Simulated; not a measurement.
**Cubic perovskite KNbO₃ (cubic high-temperature phase)**

Computed with HSE06 (plane waves, PAW).

Settings: plane-wave cutoff 520 eV, 6×6×6 k mesh, no spin polarisation, scalar-relativistic PAW data made under PBE.

Cell (relaxed at this level):

```cif
data_KNbO3
_chemical_formula_sum 'K1 Nb1 O3'
_space_group_name_H-M_alt 'P 1'
_space_group_IT_number 1
_cell_length_a 3.98107
_cell_length_b 3.98107
_cell_length_c 3.98107
_cell_angle_alpha 90.000
_cell_angle_beta 90.000
_cell_angle_gamma 90.000
loop_
_space_group_symop_operation_xyz
  'x, y, z'
loop_
_atom_site_label
_atom_site_type_symbol
_atom_site_fract_x
_atom_site_fract_y
_atom_site_fract_z
_atom_site_occupancy
K1 K 0.00000 0.00000 0.00000 1
Nb1 Nb 0.50000 0.50000 0.50000 1
O1 O 0.50000 0.00000 0.50000 1
O2 O 0.00000 0.50000 0.50000 1
O3 O 0.50000 0.50000 0.00000 1
```

```json
{
 "elastic constant C11": "436 GPa",
 "elastic constant C12": "85.3 GPa",
 "elastic constant C44": "106 GPa",
 "Voigt–Reuss–Hill bulk modulus": "202 GPa",
 "polycrystal shear modulus (Hill average)": "130 GPa",
 "young_modulus": "320 GPa",
 "poisson_ratio": "0.236"
}
```

Note: the relaxation could not lower the start's symmetry, so the cell can be a saddle point above a distorted one.

Elastic constants are with the ions relaxed.

Static lattice: no zero-point or thermal effects.

The program is a quantum-chemistry and plane-wave code.
